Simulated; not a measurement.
`CC(=S)C(C)F` + CH₃SH → `CSC(C)F` + `CC=S`  (substitution at a C–C bond)

Computed with an electronic-structure code on PBE0-D4/def2-TZVP structures; ΔE is electronic, products minus reactants. CBS: MP2 limit from def2 TZ/QZ plus the TZ coupled-cluster correction, frozen cores. This one scheme is used for every species. DFT in def2-TZVPP. Each species was taken in one conformer, which may not be the lowest.

`CC(=S)C(C)F`:

Cartesian coordinates in Å:
```
C 0.465 -1.167 1.302
C 0.790 -0.516 0.006
S 1.702 -1.192 -1.147
C 0.184 0.846 -0.227
C -1.030 0.771 -1.130
F -0.201 1.410 0.984
H -0.617 -1.169 1.466
H 0.857 -2.180 1.337
H 0.886 -0.575 2.121
H 0.944 1.503 -0.659
H -1.464 1.767 -1.234
H -0.735 0.401 -2.111
H -1.781 0.101 -0.708
```

CH₃SH:

Z-matrix (Å, degrees):
```
C
S 1 1.806
H 1 1.089 2 111.5
H 1 1.089 2 111.5 3 -123.8
H 1 1.090 2 106.2 3 118.1
H 2 1.342 1 97.1 3 61.9
```

`CSC(C)F`:

Z-matrix (Å, degrees):
```
C
S 1 1.799
H 1 1.090 2 106.1
H 1 1.090 2 110.6 3 117.5
H 1 1.090 2 112.3 3 -118.6
C 2 1.795 1 101.6 3 -169.6
F 6 1.389 2 110.8 1 69.6
C 6 1.507 2 115.8 1 -54.0
H 6 1.095 2 103.7 1 -175.9
H 8 1.091 6 110.9 2 63.1
H 8 1.092 6 109.5 2 -177.6
H 8 1.090 6 110.2 2 -57.7
```

`CC=S`:

Z-matrix (Å, degrees):
```
C
C 1 1.482
H 1 1.096 2 109.7
H 1 1.096 2 109.7 3 116.1
H 1 1.089 2 111.8 3 -122.0
S 2 1.608 1 126.2 3 122.0
H 2 1.094 1 114.7 3 -58.0
```

| level | ΔE (kJ/mol) |
| --- | --- |
| PBE-D4 | 16.2 |
| r2SCAN-D4 | 20.3 |
| ωB97M-V | 20.7 |
| MP2/def2-TZVPP | 23.3 |

What does CCSD(T)/CBS give? (An estimate is asked.)

Computed: +20.5 kJ/mol. The listed levels differ from it by -4.3, -0.2, 0.2, 2.8 kJ/mol.

Largest T1 diagnostic among the species: 0.016.

From PBE to PBE0 (25 % exact exchange), in def2-TZVPP and without D4, ΔE moves by +3.7 kJ/mol.

CCSD(T)/CBS has its own doubt, a few kJ/mol and more with outer-core shells, so smaller differences from it don't rank the levels.

Wall-clock times of runs on species here (6 to 13 atoms): PBE-D4/def2-TZVPP single point (4 runs), 0.4 to 2.2 s each on 2 to 4 threads, plus one NVIDIA H100 GPU for one of the runs; PBE0-D4/def2-TZVP vibrational analysis (2 runs), 7.5 to 28 s each on 4 threads. They ran on various AMD EPYC, Arm Neoverse and Intel Xeon processors. The hosts and some GPUs were shared, so the times are rough. The program was a development build.
